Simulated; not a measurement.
**football cage [(HSn)11(YSn)O14(OH)6]2+, six-coordinate site: computed trends**

9 gas-phase species were relaxed and their properties computed with PBE0-D3(BJ)/def2-SVP // PBE-D3(BJ)/def2-SVP, with PBE-D3(BJ)/def2-SVP beside it. The level after // gave the geometry.

Orbital energies are measured against the vacuum level. The electron affinity is E(N) − E(N + 1) at the parent's geometry. In the def2 sets, heavy atoms carry core potentials.

A: football cage [(HSn)11(Sn)O14(OH)6]2+, six-coordinate site, radical (49 atoms, charge 2, multiplicity 2)
B: football cage [(HSn)11(methylSn)O14(OH)6]2+, six-coordinate site (53 atoms, charge 2, multiplicity 1)
C: football cage [(HSn)11(isopropylSn)O14(OH)6]2+, six-coordinate site (59 atoms, charge 2, multiplicity 1)
D: football cage [(HSn)11(n-butylSn)O14(OH)6]2+, six-coordinate site (62 atoms, charge 2, multiplicity 1)
E: football cage [(HSn)11(tert-butylSn)O14(OH)6]2+, six-coordinate site (62 atoms, charge 2, multiplicity 1)
F: football cage [(HSn)11(vinylSn)O14(OH)6]2+, six-coordinate site (54 atoms, charge 2, multiplicity 1)
G: football cage [(HSn)11(allylSn)O14(OH)6]2+, six-coordinate site (57 atoms, charge 2, multiplicity 1)
H: football cage [(HSn)11(benzylSn)O14(OH)6]2+, six-coordinate site (63 atoms, charge 2, multiplicity 1)
I: football cage [(HSn)11(trifluoromethylSn)O14(OH)6]2+, six-coordinate site (53 atoms, charge 2, multiplicity 1)

```
species  HOMO (eV)  LUMO (eV)  HOMO–LUMO gap (eV)  vertical electron affinity (Delta-SCF) (eV)
-------  ---------  ---------  ------------------  -------------------------------------------
A                –          –                   –                                            –
B           -13.21      -7.45                5.76                                         6.42
C           -12.43      -7.41                5.02                                         6.39
D           -12.56      -7.40                5.16                                         6.38
E           -12.20      -7.38                4.82                                         6.37
F           -12.86      -7.46                5.40                                         6.43
G           -11.71      -7.45                4.26                                         6.44
H           -11.27      -7.34                3.93                                         6.34
I           -13.32      -7.64                5.68                                         6.61
```

The HOMO runs from -13.32 eV (I) to -11.27 eV (H), a spread of 2.05 eV. The LUMO runs from -7.64 eV (I) to -7.34 eV (H), a spread of 0.30 eV. The HOMO–LUMO gap runs from 3.93 eV (H) to 5.76 eV (B), a spread of 1.83 eV. The vertical electron affinity (Delta-SCF) runs from 6.34 eV (H) to 6.61 eV (I), a spread of 0.27 eV.

PBE minus the first level, species by species (eV):

| species | HOMO–LUMO gap | vertical electron affinity (Delta-SCF) |
|---|---|---|
| A | – | – |
| B | -2.08 | 0.36 |
| C | -1.92 | 0.36 |
| D | -1.98 | 0.36 |
| E | -1.86 | 0.36 |
| F | -1.93 | 0.36 |
| G | -1.78 | 0.36 |
| H | -1.70 | 0.36 |
| I | -2.20 | 0.34 |

The mean shift of the HOMO–LUMO gap is -1.93 eV. The mean shift of the vertical electron affinity (Delta-SCF) is 0.36 eV.

Derived quantity: electronic energy of homolysis of the metal–ligand bond (relaxed doublet parts, no counterpoise, zero-point or spin–orbit term), in kcal/mol. Level 1: PBE0-D3(BJ)/def2-SVP // PBE-D3(BJ)/def2-SVP. Level 2: CAM-B3LYP-D3(BJ)/def2-SVP // PBE-D3(BJ)/def2-SVP. Level 3: PBE-D3(BJ)/def2-SVP.

```tsv
case	level 1	level 2	level 3
allyl	58.5	58.3	55.9
trifluoromethyl	63.4	65.5	61.1
tert-butyl	65.6	66.0	63.3
benzyl	67.2	66.9	63.4
isopropyl	67.6	67.7	65.5
n-butyl	71.5	71.5	69.2
methyl	74.0	74.2	70.9
vinyl	79.4	80.1	75.9
```

At level 1 the values run from 58.5 to 79.4 kcal/mol. Level 2 differs from level 1 by 0.5 kcal/mol on average, and both put the cases in the same order. In def2-SVP the basis set superposition error makes bonds too strong.

Limits: lone species in the gas phase, one start for each with no search for lower structures at the DFT level, no frequency check at the DFT level, no zero-point, thermal or spin–orbit terms unless named.

Codes: unnamed code.
